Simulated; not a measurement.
Zero-point energy: LDA/6-31G* against CCSD(T) for 8 period-2 species (kcal/mol; each level at its own relaxed geometries; where no basis is named, def2-TZVP; correlated levels with the program's default frozen cores; DFT functionals carry a dispersion term only where D3 is named; B3LYP without a tag has the VWN-RPA local term).

```
species                                   quantity  LDA/6-31G*  B3LYP/6-31G*    MP2  CCSD(T)  LDA/6-31G* − CCSD(T)
----------------------  --------------------------  ----------  ------------  -----  -------  --------------------
[H2COH]+, singlet       harmonic zero-point energy       24.69         25.52  25.73    25.50                 -0.82
[OH3]+, singlet         harmonic zero-point energy       20.93         21.53  21.65    21.72                 -0.79
fluoromethane, singlet  harmonic zero-point energy       24.02         24.79  25.09    24.79                 -0.77
[HBNH2]+, singlet       harmonic zero-point energy       21.97         22.76  22.70    22.57                 -0.60
methane, singlet        harmonic zero-point energy       27.56         28.38  28.50    28.14                 -0.58
[CH2F]+, singlet        harmonic zero-point energy       16.49         17.08  17.25    16.99                 -0.50
formaldehyde, singlet   harmonic zero-point energy       16.23         16.83  16.86    16.70                 -0.47
[BH2]+, singlet         harmonic zero-point energy       10.55         11.03  11.12    10.95                 -0.39
```

Over these rows LDA/6-31G* lies above CCSD(T) in 0 and below it in 8. Mean signed difference -0.62 kcal/mol (median -0.59), mean absolute 0.62 kcal/mol. Range: -0.82 ([H2COH]+, singlet) to -0.39 ([BH2]+, singlet); the mean absolute value is 3.0 % of the mean CCSD(T) value. Mean absolute difference of the other levels: B3LYP/6-31G* 0.12, MP2 0.21. Closest to frozen-core CCSD(T)/def2-TZVP on these rows: B3LYP/6-31G* (levels within 20 % of the best count alike); MP2 shares the basis and frozen core of the reference.

CCSD(T) is a level with limits of its own, so these are differences from it and not errors. How the rows were picked: each rests on the lowest structure that CCSD(T) found for a species, here main-group singlets alone, and only if it has the bonds drawn (isomer and cluster sets apart). 14 such values of this class stand on points that pass the checks (modes over 15 cm⁻¹, clear bonding, no singlet with degenerate open orbitals and, where defined, T1 under 0.022 for singlets or 0.03 for open shells and <S²> within 0.1 of the pure value); d metals and atoms beyond krypton are not taken. For 14 of them LDA/6-31G* reaches like points (same bonds, angles within 12°, torsions within 30°, angle sums at three-coordinate atoms within 8°) that pass too. These 8, one a species, are a random draw from those not tabulated elsewhere. Differences are taken before rounding.
